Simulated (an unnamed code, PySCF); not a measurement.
Wanted: the gas-phase enthalpy of formation of FC(F)=C(F)F at 298 K. Reaction (SMILES): FC(F)=C(F)F + 4 C (CH4) -> C=C (C2H4) [ethene] + 4 CF (CH3F) [fluoromethane]; bond separation energy.

Each molecule is optimised on its own at B3LYP-D3(BJ)/def2-TZVP (unnamed code). Cores are frozen in the correlated levels unless marked. UHF or UKS for open shells. Spin-orbit coupling is left out. Non-relativistic. Basis-set limits of correlation are two-point, X^-3; Hartree-Fock from the larger set. The bracket is a focal-point correction in the basis named. Thermal terms are rigid-rotor harmonic-oscillator values from B3LYP-D3(BJ) frequencies (unnamed code or PySCF) at 298.15 K and 1 atm. 1 Eh = 627.5095 kcal/mol. PBE is always shown; the other two functionals were drawn at random. The atomisation route leaves out scalar relativity and anharmonic zero-point terms, the atoms' spin-orbit terms, and in the frozen-core level the core correlation. Atomic data: G2/97 table in ASE.

Tabulated enthalpies of formation of the partners: C (CH4) -17.8 kcal/mol, ATcT 1.112; C=C (C2H4) 12.6 kcal/mol, ATcT 1.112; CF (CH3F) -56.5 kcal/mol, ATcT 1.112. G2/97 and CRC values are older and not checked against later work.

```json
[
 {"level": "PBE/def2-TZVPD (unnamed code)", "computed ΔH of the reaction (kcal/mol)": "25.2", "ΔHf by atomisation and measured atoms (kcal/mol)": "-203.5"},
 {"level": "PBE0-D4/def2-TZVPD (unnamed code + dftd4)", "computed ΔH of the reaction (kcal/mol)": "23.7", "ΔHf by atomisation and measured atoms (kcal/mol)": "-171.2"},
 {"level": "wB97X-V/def2-TZVPD (unnamed code)", "computed ΔH of the reaction (kcal/mol)": "20.1", "ΔHf by atomisation and measured atoms (kcal/mol)": "-164.8"},
 {"level": "RI-MP2/CBS(cc-pVTZ,cc-pVQZ)+[CCSD(T)-MP2]/cc-pVTZ (unnamed code)", "computed ΔH of the reaction (kcal/mol)": "18.1", "ΔHf by atomisation and measured atoms (kcal/mol)": "-160.9"}
]
```

Derive ΔHf from the reaction at each level, and compare how far the levels part by the two routes.


The partners sum to -142.2 kcal/mol (products minus other reactants), so ΔHf = (-142.2 - ΔH):
- PBE/def2-TZVPD: -167.4; errors -10.0 by the reaction, -46.1 by atomisation
- PBE0-D4/def2-TZVPD: -165.9; errors -8.5 by the reaction, -13.8 by atomisation
- wB97X-V/def2-TZVPD: -162.3; errors -4.9 by the reaction, -7.4 by atomisation
- RI-MP2/CBS(cc-pVTZ,cc-pVQZ)+[CCSD(T)-MP2]/cc-pVTZ: -160.3; errors -2.9 by the reaction, -3.5 by atomisation
All levels span 7.1 kcal/mol by the reaction and 42.6 by atomisation; without PBE they span 5.6 and 10.3. The errors are against the measured -157.4 kcal/mol (G2/97 table). This is an older value, and later work puts the enthalpy of formation of C2F4 lower (more negative). Part of each negative error therefore lies in the reference, and the small errors of the last level can't be read as its own.
